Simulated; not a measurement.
Input (CCSD(T)/def2-TZVPPD):
A basis named .json is the Basis Set Exchange file of that set.

Input:
```yaml
crystal:
  periodic: [false, false, false]
  atoms:
    - {symbol: C, position_ang: [-0.00000000, -0.00000000, -0.00000000]}
    - {symbol: H, position_ang: [0.00360111, 1.07859343, -0.02702022]}
    - {symbol: H, position_ang: [0.93257816, -0.54247981, 0.01097634]}
    - {symbol: H, position_ang: [-0.93617928, -0.53611362, 0.01604388]}
basis:
  gaussian:
    orbitals: def2-TZVPPD.json
magnetization: {spin_polarized: true, initial_magnetization: 1}
correlation: {method: ccsd_t, electrons: outside_noble_gas}
```

Output:

```
Functional definition: HF
integrals: 0.12 GiB planned
490 factors; integrals over basis functions are off by at most 9.6e-4 eV
mean field: 0.13 GiB planned
mean field evaluation 1: about -1076.2689 eV, gradient 1.1e1 eV
mean field evaluation 2: about -1076.2689 eV, gradient 1.1e1 eV
mean field evaluation 4: about -1076.9813 eV, gradient 1.1e0 eV
mean field evaluation 8: about -1076.9937 eV, gradient 4.1e-4 eV
mean field evaluation 16: about -1076.9935 eV, gradient 1.3e-1 eV
mean field -1076.99369106 eV, -39.5787881338 hartree, gradient 1.2e-6 eV, S^2 0.761821; 0 other end points of the search recorded, 0 dependent functions left out
1 core orbitals not correlated
reference -1076.99369106 eV, -39.5787881338 hartree; 4, 3 occupied and 83, 84 virtual orbitals, 490 factors
second order -4.30377824 eV of doubles, -0.00000000 eV of singles
coupled cluster: 0.33 GiB planned
cycle   1  -4.71662365 eV  change   -4.1e-1 eV  update   4.0e-2
cycle   2  -4.85535425 eV  change   -1.4e-1 eV  update   1.4e-2
cycle   3  -4.86764293 eV  change   -1.2e-2 eV  update   4.6e-3
cycle   4  -4.86789532 eV  change   -2.5e-4 eV  update   1.7e-3
cycle   5  -4.86801433 eV  change   -1.2e-4 eV  update   5.5e-4
cycle   6  -4.86813931 eV  change   -1.2e-4 eV  update   1.6e-4
cycle   7  -4.86817999 eV  change   -4.1e-5 eV  update   5.9e-5
cycle   8  -4.86818204 eV  change   -2.1e-6 eV  update   1.6e-5
cycle   9  -4.86818191 eV  change    1.4e-7 eV  update   3.8e-6
perturbative correction -0.12996600 eV, -0.0047761624 hartree
Total energy: -1081.99183897 eV, -39.7624666816 hartree
```
